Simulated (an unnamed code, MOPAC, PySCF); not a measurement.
Species: cyclobutene, C4H6, charge 0, multiplicity 1. SMILES: C1=CCC1
Geometry: optimised at B3LYP-D3(BJ)/def2-TZVP (unnamed code).

Unscaled harmonic wavenumbers (cm⁻¹) in rising order, each level at the stationary point that it reaches from this structure (no distance between atoms moves by over 0.3 Å); the order of modes can differ between levels, and a negative number is imaginary. B3LYP-D3(BJ)/def2-TZVP (PySCF, at the structure above): 326, 649, 869, 874, 886, 897, 938, 1001, 1044, 1100, 1136, 1172, 1215, 1243, 1322, 1470, 1488, 1634, 3038, 3042, 3071, 3086, 3170, 3200.

AM1 (MOPAC): 358, 762, 849, 870, 872, 997, 1023, 1035, 1037, 1070, 1104, 1193, 1253, 1283, 1315, 1411, 1420, 1741, 3097, 3116, 3160, 3167, 3303, 3317. Zero-point energy 55.4 against 54.1 kcal/mol; where all levels lie over 400 cm⁻¹, the wavenumbers are on average 1.023 times those of B3LYP-D3(BJ)/def2-TZVP.

PM3 (MOPAC): 354, 734, 864, 875, 881, 946, 972, 1003, 1027, 1034, 1081, 1186, 1216, 1237, 1308, 1395, 1420, 1771, 3044, 3057, 3108, 3108, 3197, 3217. Zero-point energy 54.4 against 54.1 kcal/mol; where all levels lie over 400 cm⁻¹, the wavenumbers are on average 1.005 times those of B3LYP-D3(BJ)/def2-TZVP.

HF/3-21G (unnamed code): 344, 745, 891, 903, 956, 971, 1024, 1076, 1155, 1211, 1226, 1296, 1337, 1378, 1424, 1622, 1641, 1761, 3234, 3244, 3281, 3298, 3388, 3427. Zero-point energy 58.4 against 54.1 kcal/mol; where all levels lie over 400 cm⁻¹, the wavenumbers are on average 1.083 times those of B3LYP-D3(BJ)/def2-TZVP.

HF/6-31G* (unnamed code): 348, 726, 934, 953, 965, 972, 1053, 1076, 1156, 1213, 1228, 1296, 1368, 1372, 1463, 1623, 1649, 1803, 3212, 3223, 3248, 3265, 3369, 3403. Zero-point energy 58.5 against 54.1 kcal/mol; where all levels lie over 400 cm⁻¹, the wavenumbers are on average 1.090 times those of B3LYP-D3(BJ)/def2-TZVP.
